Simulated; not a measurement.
H2S2Si (`[SiH2]1SS1`). The species carries charge 0 and has multiplicity 1.

```tsv
atom	x (Å)	y (Å)	z (Å)
Si1	0.1925	0.3336	0.0868
S2	-1.5922	-0.6251	-0.4446
S3	0.2244	-1.7446	-0.1721
H4	0.3141	0.8650	1.4596
H5	0.8611	1.1711	-0.9297
```

Question: What are the harmonic wavenumbers in cm⁻¹ at PBE0-D4/def2-TZVP (finite differences of forces, unscaled)? (An estimate is asked.)

Answer: The calculation gave: 438, 473, 511, 601, 638, 697, 961, 2261, 2281.

Question: Is this a minimum?

Answer: Yes, all 9 modes are real.

Question: Give the ideal-gas thermochemistry at 298.15 K and 1 bar (rigid rotor, harmonic oscillator; point group C2v, symmetry number 2).

Answer: Zero-point energy 53.0 kJ/mol; H(298) − E = 66.0 kJ/mol; entropy 279.5 J/(mol·K), of which translation 165.5, rotation 99.5, vibration 14.4; G(298) − E = -17.3 kJ/mol.

Wall times of runs on this molecule (5 atoms): PBE0-D4/def2-TZVP relaxation, 8 s; PBE0-D4/def2-TZVP vibrational analysis, 19 s. They ran on 2 threads of Arm Neoverse V2. The hosts were shared, so the times are rough. The program was a development build.
